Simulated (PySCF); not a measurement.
# SCS-MP2/def2-TZVPPD run of BCl (SMILES [B]Cl)

What is the vertical ionisation energy of BCl at SCS-MP2/def2-TZVPPD? The job is set up through a Python script.

The calculation is run with PySCF 2.14.0.

2 further runs of the same task are left out: 2 set aside as unsound or not needed.

## Step 1: The system as given

BCl: 2 atoms, total charge 0, spin state singlet. SMILES: `[B]Cl`. Geometry: relaxed at GFN2-xTB.

Bond lengths: B1–Cl2 1.579 Å.

## Step 2: A single-point energy at SCS-MP2/def2-TZVPPD

Contents of input.py:

```python
from pyscf import gto, mp

molecule = gto.M(
    atom='B 0.000000 0.000000 0.000000; Cl 0.000000 0.000000 1.578530',
    max_memory=1860,
    verbose=3,
    spin=0,
    basis='def2-tzvppd',
)

mf = molecule.RHF()
mf.conv_tol = 1e-10
mf.kernel()
if not mf.converged:
    mf = mf.newton().run(mf.mo_coeff, mf.mo_occ)

pt = mp.MP2(mf, frozen=6).run()
etot = mf.e_tot + 1.2 * pt.e_corr_os + pt.e_corr_ss / 3
print(f'total energy: {etot:.8f} hartree')
```

Run with:

```console
$ OMP_NUM_THREADS=1 python input.py
```

The program printed:

```text
converged SCF energy = -484.138382942619
E(RMP2) = -484.400318420907  E_corr = -0.261935478288553
E(SCS-RMP2) = -484.399220101102  E_corr = -0.260837158483635
total energy: -484.39922010 hartree
```

Run time: 1.9 s. Hardware: 1 thread of Arm Neoverse V1, shared host; peak memory 0.19 GiB.

## Step 3: The doublet cation, same level

Contents of mol.xyz:

```xyz
2

B      0.000000     0.000000     0.000000
Cl     0.000000     0.000000     1.578530
```

Contents of run.py:

```python
from pyscf import gto, scf, mp

mol = gto.Mole()
mol.atom = 'mol.xyz'
mol.charge = 1
mol.max_memory = 1860
mol.basis = 'def2-tzvppd'
mol.spin = 1
mol.verbose = 3
mol.build()

mf = scf.UHF(mol)
mf.conv_tol = 1e-10
mf.kernel()
if not mf.converged:
    mf = mf.newton().run(mf.mo_coeff, mf.mo_occ)

pt = mp.MP2(mf, frozen=6).run()
etot = mf.e_tot + 1.2 * pt.e_corr_os + pt.e_corr_ss / 3
print('E = %.10f Eh' % etot)
```

Run with:

```console
$ OMP_NUM_THREADS=1 python run.py
```

The program printed:

```text
converged SCF energy = -483.827738077687  <S^2> = 0.76178035  2S+1 = 2.0117459
E(UMP2) = -484.056867898904  E_corr = -0.229129821216589
E(SCS-UMP2) = -484.051965645214  E_corr = -0.224227567526908
E = -484.0519656452 Eh
```

Wall time 2.9 s (1 thread of Arm Neoverse V1, shared host); peak memory 0.19 GiB.

## Step 4: What came out

Level: SCS-MP2/def2-TZVPPD, 6 core orbitals frozen.

```
                                                                  quantity          value
                                                 singlet BCl: total energy  -484.39922 Eh
                         singlet BCl: dipole moment (Hartree–Fock density)         2.44 D
                          singlet BCl: HOMO energy (Hartree–Fock orbitals)       -9.87 eV
                          singlet BCl: LUMO energy (Hartree–Fock orbitals)        1.25 eV
                        singlet BCl: HOMO–LUMO gap (Hartree–Fock orbitals)       11.12 eV
                  singlet BCl: correlation energy (6 core orbitals frozen)     -260.8 mEh
                                              doublet cation: total energy  -484.05197 Eh
doublet cation: HOMO energy (Hartree–Fock orbitals) (highest over α and β)      -21.75 eV
 doublet cation: LUMO energy (Hartree–Fock orbitals) (lowest over α and β)       -7.31 eV
               doublet cation: correlation energy (6 core orbitals frozen)     -224.2 mEh
                         doublet cation: ⟨S²⟩ of the reference determinant          0.762
                        vertical ionisation energy (to the doublet cation)       9.449 eV
```

In words: Removing an electron at fixed nuclei costs 9.45 eV (912 kJ/mol).
